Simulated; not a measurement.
CH3Cl, charge +2, triplet, at the geometry of the source list (a state made from the parent by changing its charge; the spin is typed, not shown lowest); R2SCAN/def2-SVP.

Input for the program:
Input:
```yaml
crystal:
  periodic: [false, false, false]
  atoms:
    - {symbol: C, position_ang: [-0.14950000, -0.00800000, -0.00390000]}
    - {symbol: Cl, position_ang: [1.62070000, 0.08660000, 0.04210000]}
    - {symbol: H, position_ang: [-0.43590000, -0.64780000, -0.83250000]}
    - {symbol: H, position_ang: [-0.49370000, -0.42530000, 0.93700000]}
    - {symbol: H, position_ang: [-0.54150000, 0.99450000, -0.14280000]}
basis:
  gaussian:
    orbitals: def2-SVP
hamiltonian:
  xc: r2scan
total_charge: 2
magnetization: {spin_polarized: false, initial_magnetization: 2}
```

The log (banner, timings and long lists left out):

```
Functional definition: r2SCAN
527 factors; their error is unknown
mean field evaluation 1: about -13556.1217 eV, gradient 7.5e1 eV
mean field evaluation 2: about -13520.0969 eV, gradient 1.1e2 eV
mean field evaluation 4: about -13569.0304 eV, gradient 2.2e1 eV
mean field evaluation 8: about -13571.2152 eV, gradient 6.8e-1 eV
mean field evaluation 16: about -13571.1922 eV, gradient 3.2e-5 eV
mean field evaluation 32: about -13545.8785 eV, gradient 4.0e1 eV
mean field -13571.19221045 eV, -498.7321148494 hartree, gradient 3.2e-5 eV, S^2 2.000000; 0 other end points of the search recorded, 0 dependent functions left out
reference -13571.19221474 eV, -498.7321150071 hartree; 13, 11 occupied and 34, 36 virtual orbitals, 527 factors
Total energy: -13571.19221474 eV, -498.7321150071 hartree
```
